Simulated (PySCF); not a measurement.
C₂H₇O (SMILES CC[OH2+]), charge +1, singlet, geometry from GFN2-xTB. Base run: PySCF with DF-M062X/6-311G**.

The PySCF input:
```python
from pyscf import gto, scf, dft

mol = gto.M(
    atom='''
C     1.22900215   -0.37604417   -0.00661468
C     0.08246987    0.60103209   -0.00155391
O    -1.18718715   -0.17976873   -0.07214047
H    -1.97465717    0.38511414    0.07508639
H     0.07674269    1.22024625    0.89741563
H     0.08228151    1.22946963   -0.89318817
H     2.16469576    0.17583635   -0.02936964
H     1.23247722   -0.99483360    0.88818561
H     1.19569027   -1.01022081   -0.88852026
H    -1.14856530   -0.91738972    0.57652583
''',
    basis='6-311g**',
    charge=1,
    verbose=3,
)

mf = dft.RKS(mol)
mf.xc = 'm062x'
mf = mf.density_fit(auxbasis='def2-universal-jkfit')
mf.kernel()
```

Variants of this job, named by their change:

| change | ΔE vs base (eV) | <S^2> | SCF cycles |
|---|---|---|---|
| base | 0.00 | 0.000 | 9 |
| charge = 2; multiplicity = 4; reference = restricted open-shell | 28.83 | 3.750 | 22 |
| charge = 0; multiplicity = 2 | -3.89 | 0.751 | 12 |
| reference = unrestricted | 0.00 | 0.000 | 9 |
| charge = 3; multiplicity = 1 | 45.83 | 0.000 | 17 |
| charge = 1; multiplicity = 5 | ___ | ___ | 28 |
| charge = 1; multiplicity = 5; reference = restricted open-shell | 19.91 | 6.000 | 21 |
| charge = 2; multiplicity = 2; reference = restricted open-shell | 18.60 | 0.750 | 14 |
| charge = 1; multiplicity = 3 | ___ | ___ | 18 |
| charge = 2; multiplicity = 4 | ___ | ___ | 25 |
| charge = 2; multiplicity = 2 | 18.56 | 0.754 | 19 |

### Question
Some entries are withheld; supply them.

### Answer

- charge = 1; multiplicity = 5, ΔE vs base (eV): 19.78
- charge = 1; multiplicity = 5, <S^2>: 6.009
- charge = 1; multiplicity = 3, ΔE vs base (eV): 8.94
- charge = 1; multiplicity = 3, <S^2>: 2.005
- charge = 2; multiplicity = 4, ΔE vs base (eV): 28.72
- charge = 2; multiplicity = 4, <S^2>: 3.759

Open shells are given as the SCF converged; they aren't shown to be the lowest states, and a large step between rows can be another state.

All states are at the same geometry, so the differences are vertical. Another spin state of an ion may lie lower. Anions depend strongly on diffuse functions, and one that lies above the neutral species isn't bound at this level. A row whose <S^2> is well above S(S+1) is a mixture of spin states.
